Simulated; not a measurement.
Input (CCSD(T)/aug-cc-pVTZ):

Input:
```yaml
crystal:
  periodic: [false, false, false]
  atoms:
    - {symbol: F, position_ang: [-1.12968485, -0.21998396, 0.01408414]}
    - {symbol: C, position_ang: [-0.02344835, 0.49606341, 0.02044072]}
    - {symbol: F, position_ang: [1.14531708, -0.11072499, -0.02771129]}
basis:
  gaussian:
    orbitals: aug-cc-pVTZ
magnetization: {spin_polarized: true, initial_magnetization: 2}
correlation: {method: ccsd_t, electrons: outside_noble_gas}
```

End of the output:

```
integrals: 0.45 GiB planned
869 factors; integrals over basis functions are off by at most 6.8e-4 eV
mean field: 0.36 GiB planned
mean field evaluation 1: about -6438.7918 eV, gradient 1.9e1 eV
mean field evaluation 2: about -6438.7934 eV, gradient 1.9e1 eV
mean field evaluation 4: about -6440.9195 eV, gradient 3.9e0 eV
mean field evaluation 8: about -6441.1199 eV, gradient 2.8e-1 eV
mean field evaluation 16: about -6441.0696 eV, gradient 1.6e0 eV
mean field -6441.12119502 eV, -236.7068379681 hartree, gradient 1.9e-6 eV, S^2 2.007572; 0 other end points of the search recorded, 0 dependent functions left out
3 core orbitals not correlated
reference -6441.12119502 eV, -236.7068379681 hartree; 10, 8 occupied and 125, 127 virtual orbitals, 869 factors
second order -16.71038682 eV of doubles, -0.00000000 eV of singles
coupled cluster: 1.28 GiB planned
cycle   1  -16.42407001 eV  change    2.9e-1 eV  update   8.9e-2
cycle   2  -16.79468671 eV  change   -3.7e-1 eV  update   2.7e-2
cycle   3  -16.89636206 eV  change   -1.0e-1 eV  update   1.7e-2
cycle   4  -16.88064136 eV  change    1.6e-2 eV  update   5.5e-3
cycle   5  -16.88058100 eV  change    6.0e-5 eV  update   2.7e-3
cycle   6  -16.88281944 eV  change   -2.2e-3 eV  update   7.8e-4
cycle   7  -16.88277934 eV  change    4.0e-5 eV  update   3.8e-4
cycle   8  -16.88275872 eV  change    2.1e-5 eV  update   1.3e-4
cycle   9  -16.88278105 eV  change   -2.2e-5 eV  update   4.9e-5
cycle  10  -16.88275066 eV  change    3.0e-5 eV  update   1.6e-5
cycle  11  -16.88276804 eV  change   -1.7e-5 eV  update   6.7e-6
perturbative correction -0.57828840 eV, -0.0212517068 hartree
Total energy: -6458.58225146 eV, -237.3485199568 hartree
```

This is an excited triplet: at this geometry the singlet lies 2.05 eV lower at RI-MP2/CBS(aug-cc-pVTZ,aug-cc-pVQZ)+[CCSD(T)-MP2]/aug-cc-pVTZ.
